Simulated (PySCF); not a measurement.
Molecule: 3-methyl-1,4-pentadiene (SMILES CC(C=C)C=C).

Bonds (- single, = double, # triple, : aromatic): C1=C2, C2-C3, C3-C4, C3-C5, C5=C6. C1 carries H7, H8; C2 carries H9; C3 carries H10; C4 carries H11, H12, H13; C5 carries H14; C6 carries H15, H16. H8, H15 are cis to C3; H7, H16 are trans to C3.

Frames of a GFN2-xTB Langevin trajectory at 300 K; GIAO PBE0/pcSseg-1 shieldings in PySCF 2.14.0 with density-fitted response routines, gas phase, non-relativistic; equivalent atoms averaged within each frame.

Referencing at the same level of theory: 13C (186.93 ppm), 1H (31.72 ppm) vs TMS. The references are static minima.

How do the shifts (ppm) fluctuate along the trajectory?

Answers


```csv
time (fs),C2/C5,C1/C6,C3,C4,H9/H14,H7/H16,H8/H15,H10,H11/H12/H13
250,159.9,120.7,53.9,21.5,6.40,5.34,5.03,3.59,1.95
425,150.2,121.8,41.7,21.0,5.90,5.46,4.96,2.44,1.53
625,149.6,118.0,55.6,23.0,6.57,4.09,6.42,3.19,2.23
800,156.6,123.4,55.7,16.5,6.13,4.65,5.46,3.26,1.67
1000,153.6,118.1,41.8,26.3,5.97,5.55,4.94,1.80,1.20
mean of frames,154.0,120.4,49.7,21.6,6.19,5.02,5.36,2.86,1.71
standard deviation,4.3,2.4,7.3,3.6,0.29,0.63,0.63,0.73,0.39
```

5 frames give an uncertainty of the mean of about the standard deviation over 2.2 at best, since frames this close in time may not be independent; classical motion lacks zero-point vibration, and the reference would need the same averaging.

Run times: 5 timed runs behind this (PBE0/pcSseg-1 NMR shielding; inputs of 16 atoms) took 23 to 24 s of wall time each (median 24 s), on one thread of Intel Xeon at 2.7 GHz. The hosts were shared with other jobs.
